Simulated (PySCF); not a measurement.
PySCF input:

```python
from pyscf import gto, scf, dft

mol = gto.M(
    atom='''
    C     0.01324194    0.81758858   -0.01276392
    C     1.51567282    0.64569034   -0.01856739
    Cl   -0.83444090   -0.78203684    0.01684244
    H    -0.33330320    1.35547911    0.86643399
    H    -0.34328722    1.32799722   -0.90426753
    H     1.99427262    1.62844639   -0.03651866
    H     1.85214717    0.11523649    0.87210240
    H     1.84217733    0.08779363   -0.89608378
    ''',
    basis='def2-tzvpd',
    charge=0,
    spin=0,
    verbose=4,
)

mf = dft.RKS(mol, xc='tpssh').density_fit(auxbasis='def2-universal-jkfit')
mf.grids.level = 3
mf.conv_tol = 1e-9
mf.max_cycle = 100
mf.max_memory = 1500
mf.kernel()
if not mf.converged:
    mf = mf.newton()
    mf.kernel(mf.make_rdm1())
mf.analyze()
```

### Question
What final total energy does it print?

### Answer
-539.49464 Eh (TPSSh/def2-TZVPD).
